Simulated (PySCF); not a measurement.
C₄H₆ (charge +1 and doublet state).
Atom-mapped SMILES: `[CH+:1]=[C:2][CH2:3][CH3:4]` (hydrogens: H5 on C1; H6, H7 on C3; H8, H9, H10 on C4)

Geometry (GFN2-xTB, Å), atoms numbered from 1 in this order:
```xyz
10
C4H6 angstrom
C      2.307    0.104   -0.055
C      1.134   -0.220   -0.061
C     -0.231   -0.593   -0.072
C     -1.243    0.496    0.098
H      3.330    0.373   -0.052
H     -0.379   -1.399    0.680
H     -0.429   -1.180   -0.995
H     -2.256    0.101    0.078
H     -1.085    1.054    1.030
H     -1.138    1.269   -0.674
```

The hyperfine couplings belong to this conformer and change with its torsions.

Computed with UKS B3LYP, pcH-1 on C H, non-relativistic, mean-field spin-orbit, GIAO in PySCF 2.14.0. Isolated species at its GFN2-xTB geometry, gas phase. The geometry wasn't refined by DFT: couplings that depend on bond lengths, twists or pyramidal angles can differ widely from those at the functional's own minimum, by a factor of two or more for some ions and for spin on atoms past the first row. Stability of the SCF solution: not tested.

Task: Match the computed a_iso(13C) values +28.5, -19.5, -8.6, -6.3 MHz with the sites C1; C2; C3; C4.

Result: 
```json
{"site": "C1", "a_iso (MHz)": "+28.5", "ρ(0) (bohr⁻³)": "+0.0254", "position": "largest spin population", "distance from C1 (Å)": "0.00", "spin population": "+0.53", "largest |T| (MHz)": "94.5"}
{"site": "C2", "a_iso (MHz)": "-8.6", "ρ(0) (bohr⁻³)": "-0.0076", "position": "1 bond from C1", "distance from C1 (Å)": "1.22", "spin population": "+0.25", "largest |T| (MHz)": "54.8"}
{"site": "C3", "a_iso (MHz)": "-19.5", "ρ(0) (bohr⁻³)": "-0.0174", "position": "2 bonds from C1", "distance from C1 (Å)": "2.63", "spin population": "+0.02", "largest |T| (MHz)": "20.5"}
{"site": "C4", "a_iso (MHz)": "-6.3", "ρ(0) (bohr⁻³)": "-0.0056", "position": "3 bonds from C1", "distance from C1 (Å)": "3.57", "spin population": "+0.01", "largest |T| (MHz)": "4.2"}
```

Task: The isotropic 1H couplings, averaged over equivalent nuclei, are +218.0, -47.0, +32.0 MHz. Assign them to H5; H6/H7; H8/H9/H10.

Result: 
| site | a_iso (MHz) | ρ(0) (bohr⁻³) | position | distance from C1 (Å) | bound to | spin population there | largest \|T\| (MHz) |
| --- | --- | --- | --- | --- | --- | --- | --- |
| H5 | -47.0 | -0.0105 | 1 bond from C1 | 1.06 | C1 | +0.53 | 27.4 |
| H6/H7 | +218.0 | +0.0488 | 3 bonds from C1 | 3.16 | C3 | +0.02 | 14.2 |
| H8/H9/H10 | +32.0 | +0.0072 | 4 bonds from C1 | 3.98 | C4 | +0.01 | 3.5 |

ρ(0) is the spin density at the nucleus and T the dipolar tensor; entries for several nuclei are means. Largest spin populations (Mulliken): C1 (+0.53), C2 (+0.25), H6 (+0.08) and H7 (+0.08).

Class means assume fast exchange of nuclei equivalent by connectivity; if that motion is slow, each nucleus keeps its own coupling. The three 1H nuclei of mean +32.0 MHz run from -2.8 to 49.7 MHz in the frozen geometry.

C2, the radical centre as drawn in `[CH+]=[C]CC`, holds a spin population of +0.25 out of 1.

Cost: the PySCF run behind this (10 atoms in its input) needed 12 s on one thread (processor not recorded).
